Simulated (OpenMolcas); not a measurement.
# A workflow on CH2O (SMILES [CH2][O])

Aim: the energy (UHF/STO-3G), then a single-point energy (CASSCF(4,4)/STO-3G), then the energy (CASPT2(4,4)/STO-3G), then a single-point energy (SC-NEVPT2(4,4)/STO-3G), then the energy (MRCI(4,4)/STO-3G) of CH2O. 

The results are computed with OpenMolcas 26.06.

### 1 Starting point

CH2O has 4 atoms, charge 0, and is taken as a triplet. As SMILES, `[CH2][O]`. The C1–O2 distance was set to 1.911 Å, away from the relaxed value.

Bond lengths: C1–H3 1.103 Å, C1–H4 1.103 Å. Angles: H3–C1–H4 107.0°. A long bond or contact: C1–O2 1.911 Å.

### 2 A single-point energy at UHF/STO-3G (run 1)

Contents of input.xyz:

```xyz
4

C     -0.405228    -0.386218    -0.482334
O      0.971140     0.673500     0.315200
H     -1.410768     0.063942    -0.536114
H     -0.531508    -1.410938    -0.094284
```

Contents of step1.input:

```
&gateway
baslib = $CurrDir
coord = input.xyz
basis = STO-3G
group = NoSym
&seward
&scf
uhf
spin = 3
scramble = 0.25
prorbitals = 1 1
```

The basis set STO-3G is read from a file made from the Basis Set Exchange's data (not shown).

The run is started by

```console
$ export MOLCAS_MEM=1860
$ pymolcas step1.input > step1.log
```

Standard output:

```text
--- Start Module: gateway ---
[...]
--- Stop Module: gateway /rc=_RC_ALL_IS_WELL_ ---
--- Start Module: seward ---
[...]
      Basis functions           12
--- Stop Module: seward /rc=_RC_ALL_IS_WELL_ ---
--- Start Module: scf ---
[...]
       Convergence after  35 Iterations
[...]
::    Total SCF energy                               -112.2269095640
[...]
      Total spin, S                                     1.1440191645
[...]
      Total electronic charge=   16.000000
      Total            charge=   -0.000000
[...]
      Dipole Moment (debye):
      Origin of the operator (angstrom)=    0.2903    0.1593   -0.0460
                   X= -8.6563E-01               Y= -4.7478E-01               Z=  1.3808E-01           Total=  9.9690E-01
      Quadrupole Moment (debye*angstrom):
[...]
--- Stop Module: scf /rc=_RC_ALL_IS_WELL_ ---
[...]
```

It took 1.8 s on 1 thread of Arm Neoverse V2, shared host; peak memory 0.37 GiB.

### 3 A single-point energy at CASSCF(4,4)/STO-3G (run 2)

input.xyz is that of step 2.

Contents of step2.inp:

```
* CH2O CASSCF
>>> EXPORT MOLCAS_PRINT=2

&gateway
  baslib=$CurrDir
  coord=input.xyz
  basis=STO-3G
  group=NoSym

&seward

&rasscf
  fileorb=$CurrDir/step1.UnaOrb
  spin=3
  nactel=4 0 0
  inactive=6
  ras2=4
  orblisting=Nothing
  orbappear=Compact
```

The basis set STO-3G is read from a file made from the Basis Set Exchange's data (not shown).

The run is started by

```console
$ export MOLCAS_MEM=1860
$ pymolcas step2.inp > step2.log
```

Standard output:

```text
--- Start Module: gateway ---
[...]
--- Stop Module: gateway /rc=_RC_ALL_IS_WELL_ ---
--- Start Module: seward ---
[...]
      Basis functions           12
--- Stop Module: seward /rc=_RC_ALL_IS_WELL_ ---
--- Start Module: rasscf ---
[...]
      Number of active orbitals                  4
[...]
      Spin quantum number                      1.0
[...]
      Active orbitals                            4
[...]
      Number of CSFs                            15
[...]
      Number of root(s) required                 1
[...]
      Convergence after 10 iterations
[...]
      printout of CI-coefficients larger than  0.05 for root  1
      energy=    -112.277486
      conf/sym  1111     Coeff  Weight
             1  2uu0  -0.93044 0.86572
             6  uduu  -0.12173 0.01482
             9  uudu  -0.15619 0.02439
            11  uu02  -0.08309 0.00690
            14  0u2u  -0.07300 0.00533
            15  0uu2   0.28612 0.08187
      Natural orbitals and occupation numbers for root  1
      sym 1:   1.778756   1.000000   0.998555   0.222689
      ************************************************************************************************************************
      *                                                    Final results                                                     *
[...]
::    RASSCF root number  1 Total energy:   -112.27748575
[...]
      Total electronic charge=   16.000000
      Total            charge=   -0.000000
[...]
      Dipole Moment (debye):
      Origin of the operator (angstrom)=    0.2903    0.1593   -0.0460
                   X= -6.1364E-01               Y= -3.6841E-01               Z= -8.2676E-03           Total=  7.1579E-01
      Quadrupole Moment (debye*angstrom):
[...]
--- Stop Module: rasscf /rc=_RC_ALL_IS_WELL_ ---
[...]
```

Wall time 1.5 s (1 thread of Arm Neoverse V2, shared host); peak memory 0.37 GiB.

### 4 A single-point energy at CASPT2(4,4)/STO-3G (run 3)

input.xyz is that of step 3.

Contents of step3.inp:

```
&GATEWAY
 BasLib = $CurrDir
 Coord = input.xyz
 Basis = STO-3G
 Group = NoSym

&SEWARD

&RASSCF
 FileOrb = $CurrDir/step2.RasOrb
 Spin = 3
 Nactel = 4 0 0
 Inactive = 6
 Ras2 = 4
 OrbListing = Nothing
 OrbAppear = Compact

&CASPT2
 Imaginary = 0.1
 Frozen = 2
```

The basis set STO-3G is read from a file made from the Basis Set Exchange's data (not shown).

The run is started by

```console
$ export MOLCAS_MEM=1860
$ pymolcas step3.inp > step3.log
```

Standard output:

```text
--- Start Module: gateway ---
[...]
--- Stop Module: gateway /rc=_RC_ALL_IS_WELL_ ---
[...]
      Basis functions           12
[...]
--- Start Module: rasscf ---
[...]
      Number of active orbitals                  4
[...]
      Spin quantum number                      1.0
[...]
      Active orbitals                            4
[...]
      Number of CSFs                            15
[...]
      Number of root(s) required                 1
[...]
      Convergence after  4 iterations
[...]
      printout of CI-coefficients larger than  0.05 for root  1
      energy=    -112.277486
      conf/sym  1111     Coeff  Weight
             1  2uu0  -0.93044 0.86572
             6  uduu  -0.12173 0.01482
             9  uudu  -0.15619 0.02439
            11  uu02  -0.08309 0.00690
            14  0u2u  -0.07300 0.00533
            15  0uu2   0.28612 0.08187
      Natural orbitals and occupation numbers for root  1
      sym 1:   1.778757   1.000000   0.998555   0.222688
      ************************************************************************************************************************
      *                                                    Final results                                                     *
[...]
::    RASSCF root number  1 Total energy:   -112.27748575
[...]
      Total electronic charge=   16.000000
      Total            charge=   -0.000000
[...]
      Dipole Moment (debye):
      Origin of the operator (angstrom)=    0.2903    0.1593   -0.0460
                   X= -6.1366E-01               Y= -3.6842E-01               Z= -8.2666E-03           Total=  7.1580E-01
      Quadrupole Moment (debye*angstrom):
[...]
      E2 (Variational):          -0.0328272864
      Total energy:            -112.3103130381
[...]
      Reference weight:           0.98555
[...]
::    CASPT2 Root  1     Total energy:   -112.31031304
[...]
```

Wall time 1.4 s (1 thread of Arm Neoverse V2, shared host); peak memory 0.37 GiB.

### 5 A single-point energy at SC-NEVPT2(4,4)/STO-3G (run 4)

input.xyz is that of step 4.

Contents of step4.inp:

```
>>> EXPORT MOLCAS_PRINT=2
&GATEWAY
BasLib=$CurrDir
Coord=input.xyz
Basis=STO-3G
Group=NoSym
&SEWARD
&RASSCF
FileOrb=$CurrDir/step2.RasOrb
Spin=3
Nactel=4 0 0
Inactive=6
Ras2=4
OrbListing=Nothing
OrbAppear=Compact
&CASPT2
SC-NEVPT2
Frozen=2
```

The basis set STO-3G is read from a file made from the Basis Set Exchange's data (not shown).

The run is started by

```console
$ export MOLCAS_MEM=1860
$ pymolcas step4.inp > step4.log
```

Standard output:

```text
--- Start Module: gateway ---
[...]
--- Stop Module: gateway /rc=_RC_ALL_IS_WELL_ ---
[...]
      Basis functions           12
[...]
      Number of active orbitals                  4
[...]
      Spin quantum number                      1.0
[...]
      Active orbitals                            4
[...]
      Number of CSFs                            15
[...]
      Number of root(s) required                 1
[...]
      Convergence after  4 iterations
[...]
      printout of CI-coefficients larger than  0.05 for root  1
      energy=    -112.277486
      conf/sym  1111     Coeff  Weight
             1  2uu0  -0.93044 0.86572
             6  uduu  -0.12173 0.01482
             9  uudu  -0.15619 0.02439
            11  uu02  -0.08309 0.00690
            14  0u2u  -0.07300 0.00533
            15  0uu2   0.28612 0.08187
      Natural orbitals and occupation numbers for root  1
      sym 1:   1.778757   1.000000   0.998555   0.222688
      ************************************************************************************************************************
      *                                                    Final results                                                     *
[...]
::    RASSCF root number  1 Total energy:   -112.27748575
[...]
      Total electronic charge=   16.000000
      Total            charge=   -0.000000
[...]
      Dipole Moment (debye):
      Origin of the operator (angstrom)=    0.2903    0.1593   -0.0460
                   X= -6.1366E-01               Y= -3.6842E-01               Z= -8.2666E-03           Total=  7.1580E-01
      Quadrupole Moment (debye*angstrom):
[...]
      E2 (Variational):          -0.0320387772
[...]
      E2 (Variational):          -0.0318317831
      Total energy:            -112.3093175348
[...]
      Reference weight:           0.98658
[...]
::    SC-NEVPT2 Root  1     Total energy:   -112.30931753
[...]
```

Run time: 1.5 s. Hardware: 1 thread of Arm Neoverse V2, shared host; peak memory 0.37 GiB.

### 6 A single-point energy at MRCI(4,4)/STO-3G (run 5)

input.xyz is that of step 5.

Contents of step5.input:

```
>>> EXPORT MOLCAS_PRINT=2

&GATEWAY
 BasLib
 $CurrDir
 Coord
 input.xyz
 Basis
 STO-3G
 Group
 NoSym

&SEWARD

&RASSCF
 FileOrb
 $CurrDir/step2.RasOrb
 Spin
 3
 Nactel
 4 0 0
 Inactive
 6
 Ras2
 4
 OrbListing
 Nothing
 OrbAppear
 Compact

&MOTRA
 LumOrb
 Frozen
 2

&GUGA
 Electrons
 12
 Spin
 3
 Inactive
 4
 Active
 4
 CIAll
 1

&MRCI
 SDCI
```

The basis set STO-3G is read from a file made from the Basis Set Exchange's data (not shown).

The run is started by

```console
$ export MOLCAS_MEM=1860
$ pymolcas step5.input > step5.log
```

Standard output:

```text
--- Start Module: gateway ---
[...]
      Basis functions           12
[...]
      Number of active orbitals                  4
[...]
      Spin quantum number                      1.0
[...]
      Active orbitals                            4
[...]
      Number of CSFs                            15
[...]
      Number of root(s) required                 1
[...]
      Convergence after  4 iterations
[...]
      printout of CI-coefficients larger than  0.05 for root  1
      energy=    -112.277486
      conf/sym  1111     Coeff  Weight
             1  2uu0  -0.93044 0.86572
             6  uduu  -0.12173 0.01482
             9  uudu  -0.15619 0.02439
            11  uu02  -0.08309 0.00690
            14  0u2u  -0.07300 0.00533
            15  0uu2   0.28612 0.08187
      Natural orbitals and occupation numbers for root  1
      sym 1:   1.778757   1.000000   0.998555   0.222688
      ************************************************************************************************************************
      *                                                    Final results                                                     *
[...]
::    RASSCF root number  1 Total energy:   -112.27748575
[...]
      Dipole Moment (debye):
      Origin of the operator (angstrom)=    0.2903    0.1593   -0.0460
                   X= -6.1366E-01               Y= -3.6842E-01               Z= -8.2666E-03           Total=  7.1580E-01
      Quadrupole Moment (debye*angstrom):
[...]
--- Start Module: guga ---
[...]
       (But an ACPF correction will be computed)
       USE THE DEFAULT ACPF G-VALUE GFAC=  0.16666666666666666
[...]
                      CI ENERGY:  -112.32623837
[...]
                ACPF CORRECTION:    -0.00173783
[...]
     ACPF CORRECTION:     -0.00173783
[...]
  CI State   1     Total energy:   -112.32623837     QDav:     -0.00210037     QACPF:     -0.00173783
[...]
```

It took 1.8 s on 1 thread of Arm Neoverse V2, shared host; peak memory 0.37 GiB.

### 7 Outcome

```
                                                    quantity          value
                             run 1, UHF/STO-3G: total energy  -112.22691 Eh
                            run 1, UHF/STO-3G: dipole moment         1.00 D
       run 1, UHF/STO-3G: HOMO energy (highest over α and β)       -9.64 eV
        run 1, UHF/STO-3G: LUMO energy (lowest over α and β)        7.75 eV
                                     run 1, UHF/STO-3G: ⟨S²⟩          2.453
                     run 2, CASSCF(4,4)/STO-3G: total energy  -112.27749 Eh
   run 2, CASSCF(4,4)/STO-3G: dipole moment (CASSCF density)         0.72 D
                     run 3, CASPT2(4,4)/STO-3G: total energy  -112.31031 Eh
   run 3, CASPT2(4,4)/STO-3G: dipole moment (CASSCF density)         0.72 D
                  run 4, SC-NEVPT2(4,4)/STO-3G: total energy  -112.30932 Eh
run 4, SC-NEVPT2(4,4)/STO-3G: dipole moment (CASSCF density)         0.72 D
                       run 5, MRCI(4,4)/STO-3G: total energy  -112.32624 Eh
     run 5, MRCI(4,4)/STO-3G: dipole moment (CASSCF density)         0.72 D
```

In words: ⟨S²⟩ (run 1, UHF/STO-3G) is 2.45 where a pure triplet has 2.00: the reference is spin-contaminated. Mulliken charges (run 1, UHF/STO-3G) run from -0.06 on C1 to +0.04 on H3; they depend strongly on the basis. Mulliken charges (run 2, CASSCF(4,4)/STO-3G) run from -0.07 on C1 to +0.05 on H3. Mulliken charges (run 3, CASPT2(4,4)/STO-3G) of the CASSCF density run from -0.07 on C1 to +0.05 on H3; they depend strongly on the basis. Mulliken charges (run 5, MRCI(4,4)/STO-3G) of the CASSCF density run from -0.07 on C1 to +0.05 on H3.
